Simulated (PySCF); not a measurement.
PySCF input:

```python
from pyscf import gto, scf, dft

mol = gto.M(
    atom='''
    C    -0.11297246   -0.82618696   -0.93497238
    S    -0.00494597   -0.01071399    0.86956393
    C    -0.02158301    0.64831402   -0.84621075
    H     0.92219812   -1.19358984   -1.06328472
    H     0.88672315    1.20370038   -1.10909744
    H    -0.92245285    1.22855104   -1.05354184
    ''',
    basis='def2-tzvpd',
    charge=-1,
    spin=0,
    verbose=4,
)

mf = dft.RKS(mol, xc='tpssh').density_fit(auxbasis='def2-universal-jkfit')
mf.grids.level = 3
mf.conv_tol = 1e-9
mf.max_cycle = 100
mf.max_memory = 1500
mf.kernel()
if not mf.converged:
    mf = mf.newton()
    mf.kernel(mf.make_rdm1())
mf.analyze()
```

**Question.** What final total energy does it print?

**Answer.** -476.21175 Eh (TPSSh/def2-TZVPD).

It need not be the lowest isomer of its formula. Whether it binds its extra electron was not tested at this geometry.
